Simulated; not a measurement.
System: arsenic atom, As, net charge 0, quartet state.

Basis-set convergence of Hartree-Fock and CCSD(T) correlation energies (hartree) with the program. Valence correlation only, unless marked. Open shells are spin-unrestricted. Spin-orbit coupling is left out. Frozen are the shells of the preceding noble gas and the d and f shells that filled before the atom's block. No relativistic terms.

| basis | functions | E(HF) | E(corr, CCSD(T)) |
|---|---|---|---|
| def2-SVP | 32 | -2233.91692 | -0.07213 |
| def2-TZVPP | 48 | -2234.19417 | -0.08876 |
| def2-QZVPP | 89 | -2234.23914 | -0.09296 |

Extrapolating the two largest sets (X = 3 and 4) as X^-3: E(corr) = (64·(-0.09296) - 27·(-0.08876))/37 = -0.0960 Eh, an estimate of the basis-set limit. The largest set recovers 96.8 % of it, the smallest 75.1 %.
